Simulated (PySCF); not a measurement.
Ligands exchanged one at a time, B Cl-CH3. All species are isolated molecules in the gas phase. Strings in code marks are SMILES.

These are PySCF with B3LYP-D3(BJ)/def2-TZVP // PBE0-D4/def2-TZVP values and carry that method's errors. All candidates: neutral, multiplicity 1. B3LYP has the VWN-RPA correlation part, as in Gaussian. Excitations are Tamm–Dancoff values on a coarser integration grid. The basis has no diffuse functions, so Rydberg states are missing or too high.

| Property | Value |
|---|---|
| HOMO | -8.30 eV |
| dipole moment | 0.03 D |
| brightest of the four lowest singlets (TDA) | 7.86 eV |

Question: Which member has these values?
A. `CB(Cl)Cl`
B. `CB(C)Cl`
C. `CB(C)C`
D. `ClB(Cl)Cl`

Answer: C, `CB(C)C`. The others give `ClB(Cl)Cl`: -8.79 eV, 0.00 D, 7.10 eV; `CB(C)Cl`: -8.05 eV, 1.56 D, 7.56 eV; `CB(Cl)Cl`: -8.66 eV, 1.39 D, 7.13 eV
